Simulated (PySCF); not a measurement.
Donors bound to In(F)3. Gas-phase values, no solvent. One relaxed conformer stands for each flexible species; it need not be the lowest. Strings in code marks are SMILES.

The HOMO from two functionals at the same geometries (PBE0-D4/def2-SVP), both in PySCF: PBE-D3(BJ)/def2-TZVP and B3LYP-D3(BJ)/def2-TZVP. B3LYP has the VWN-RPA correlation part, as in Gaussian. 

```csv
species,PBE-D3(BJ)/def2-TZVP (eV),B3LYP-D3(BJ)/def2-TZVP (eV)
free base H2O (`O`),-6.98,-8.62
free base N(CH3)3 (`CN(C)C`),-4.74,-5.89
adduct with pyridine ([In(F)3(pyridine)]),-7.78,-8.77
free base CH3CN (`CC#N`),-8.07,-9.19
adduct with CH3OH ([In(F)3(CH3OH)]),-8.28,-9.81
free base CH3OH (`OC`),-6.17,-7.65
```

Over these rows, drawn at random from the members with no instability flagged (it was tested for open shells, ions and some series alone), PBE minus B3LYP-D3(BJ): mean +1.32 eV, from +0.99 eV to +1.64 eV.
